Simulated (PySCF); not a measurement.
# One shape, several levels: C5H10O (propyl vinyl ether)

We compute a comparison of 3 runs (HF/STO-3G, B3LYP/6-31G*, BHLYP/6-31G*) of C5H10O (propyl vinyl ether). The job is set up through a Python script.

The results are computed with PySCF 2.14.0.

2 further runs of the same task are left out: 2 set aside as unsound or not needed.

### Step 1. Starting point

The species is C5H10O (16 atoms), meant as a singlet with charge 0. SMILES: `C=COCCC`. Geometry: relaxed at GFN2-xTB. This is a higher conformer, about 11 kJ/mol above the lowest found by a separate search.

Bond lengths: C1–C2 1.323 Å, C2–O3 1.357 Å, O3–C4 1.413 Å, C4–C5 1.524 Å, C5–C6 1.523 Å, C1–H7 1.073 Å, C1–H8 1.074 Å, C2–H9 1.086 Å, C4–H10 1.100 Å, C4–H11 1.100 Å, C5–H12 1.091 Å, C5–H13 1.091 Å, C6–H14 1.088 Å, C6–H15 1.088 Å, C6–H16 1.087 Å. Some angles: C1–C2–O3 122.3°, C2–O3–C4 116.2°, O3–C4–C5 108.3°, C4–C5–C6 111.6°, C1–C2–H9 121.8°, O3–C2–H9 115.9°, C2–C1–H7 120.8°, C2–C1–H8 121.1°, O3–C4–H10 110.1°, O3–C4–H11 110.1°.

### Step 2. A single-point energy at HF/STO-3G (run 1)

File input.py:

```python
from pyscf import gto, scf

mol = gto.Mole()
mol.atom = '''
C      1.464680    -0.251220    -3.025000
C      0.555170    -0.412290    -2.077810
O      0.708830     0.098830    -0.830020
C     -0.341350    -0.153790     0.081010
C      0.015000     0.494350     1.414010
C     -1.069570     0.264810     2.457620
H      1.318380    -0.665320    -4.003880
H      2.369520     0.297390    -2.838940
H     -0.363290    -0.964580    -2.254030
H     -1.283830     0.264630    -0.302830
H     -0.475900    -1.237920     0.211710
H      0.963040     0.078290     1.758280
H      0.160580     1.563210     1.250880
H     -2.015890     0.687260     2.126840
H     -1.212390    -0.799040     2.634850
H     -0.792980     0.735390     3.397330
'''
mol.basis = 'sto-3g'
mol.verbose = 3
mol.charge = 0
mol.max_memory = 1860
mol.build()

myscf = scf.RHF(mol)
myscf.conv_tol = 1e-10
myscf.kernel()
if not myscf.converged:
    myscf = myscf.newton().run(myscf.mo_coeff, myscf.mo_occ)

e_final = myscf.e_tot
print('E(%s) = %.9f' % ('HF', e_final))
```

Command:

```
OMP_NUM_THREADS=1 python input.py
```

The log of the run:

```text
converged SCF energy = -266.656129619152
E(HF) = -266.656129619
```

Run time: 1.1 s. Hardware: 1 thread of Intel Xeon at 2.70GHz, shared host; peak memory 0.1 GiB.

### Step 3. A single-point energy at B3LYP/6-31G(d) (spherical functions) (run 2)

File job.py:

```python
from pyscf import gto, dft

mol = gto.M(
    atom='''
C    1.464680  -0.251220  -3.025000
C    0.555170  -0.412290  -2.077810
O    0.708830   0.098830  -0.830020
C   -0.341350  -0.153790   0.081010
C    0.015000   0.494350   1.414010
C   -1.069570   0.264810   2.457620
H    1.318380  -0.665320  -4.003880
H    2.369520   0.297390  -2.838940
H   -0.363290  -0.964580  -2.254030
H   -1.283830   0.264630  -0.302830
H   -0.475900  -1.237920   0.211710
H    0.963040   0.078290   1.758280
H    0.160580   1.563210   1.250880
H   -2.015890   0.687260   2.126840
H   -1.212390  -0.799040   2.634850
H   -0.792980   0.735390   3.397330
''',
    verbose=3,
    basis='6-31g*',
    spin=0,
    max_memory=1860,
)

mf = dft.RKS(mol, xc='b3lyp')
mf.grids.level = 5
mf.conv_tol = 1e-10
mf.kernel()
if not mf.converged:
    mf = mf.newton().run(mf.mo_coeff, mf.mo_occ)

etot = mf.e_tot
print('E = %.10f Eh' % etot)
```

Command:

```
OMP_NUM_THREADS=1 python job.py
```

The log of the run:

```text
converged SCF energy = -271.737854850054
E = -271.7378548501 Eh
```

It took 52 s on 1 thread of Intel Xeon at 2.70GHz, shared host; peak memory 0.56 GiB.

### Step 4. The energy at BHLYP/6-31G(d) (spherical functions) (run 3)

File mol.xyz:

```xyz
16

C      1.464680    -0.251220    -3.025000
C      0.555170    -0.412290    -2.077810
O      0.708830     0.098830    -0.830020
C     -0.341350    -0.153790     0.081010
C      0.015000     0.494350     1.414010
C     -1.069570     0.264810     2.457620
H      1.318380    -0.665320    -4.003880
H      2.369520     0.297390    -2.838940
H     -0.363290    -0.964580    -2.254030
H     -1.283830     0.264630    -0.302830
H     -0.475900    -1.237920     0.211710
H      0.963040     0.078290     1.758280
H      0.160580     1.563210     1.250880
H     -2.015890     0.687260     2.126840
H     -1.212390    -0.799040     2.634850
H     -0.792980     0.735390     3.397330
```

File run.py:

```python
from pyscf import gto, dft

molecule = gto.Mole()
molecule.atom = 'mol.xyz'
molecule.verbose = 4
molecule.basis = '6-31g*'
molecule.charge = 0
molecule.spin = 0
molecule.max_memory = 1860
molecule.build()

ks = dft.RKS(molecule)
ks.xc = 'bhandhlyp'
ks.conv_tol = 1e-10
ks.grids.level = 5
ks.kernel()
if not ks.converged:
    ks = ks.newton().run(ks.mo_coeff, ks.mo_occ)

e_tot = ks.e_tot
print('E = %.10f Eh' % e_tot)
```

Command:

```
OMP_NUM_THREADS=1 python run.py
```

The log of the run:

```text
PySCF version 2.14.0

[... 86 lines left out ...]
converged SCF energy = -271.567851464109
E = -271.5678514641 Eh
```

Run time: 60 s. Hardware: 1 thread of Intel Xeon at 2.70GHz, shared host; peak memory 0.56 GiB.

### Step 5. All runs side by side

| run | level | integration grid | energy (Eh) | dipole moment (D) | HOMO energy (eV) | LUMO energy (eV) | wall time |
| --- | --- | --- | --- | --- | --- | --- | --- |
| 1 | HF/STO-3G | – | -266.656130 | 1.63 | -7.12 | 9.21 | 1.1 s |
| 2 | B3LYP/6-31G* (spherical functions) | 5 | -271.737855 | 1.67 | -5.88 | 1.17 | 52 s |
| 3 | BHLYP/6-31G* (spherical functions) | 5 | -271.567851 | 1.71 | -7.27 | 2.57 | 60 s |

### Step 6. Summary of results

```
            quantity          value
 run 3: total energy  -271.56785 Eh
run 3: dipole moment         1.71 D
  run 3: HOMO energy       -7.27 eV
  run 3: LUMO energy        2.57 eV
run 3: HOMO–LUMO gap        9.85 eV
```

The dipole moment (its size) runs from 1.63 D (HF/STO-3G) to 1.71 D (BHLYP/6-31G*). The two ends differ in method and basis. The HOMO–LUMO gap runs from 7.05 eV (B3LYP/6-31G*) to 16.33 eV (HF/STO-3G). Totals of different functionals can't be ranked against each other. In run 1 the basis is minimal, so the values are rough. All runs together took 1.9 min, the longest 60 s.
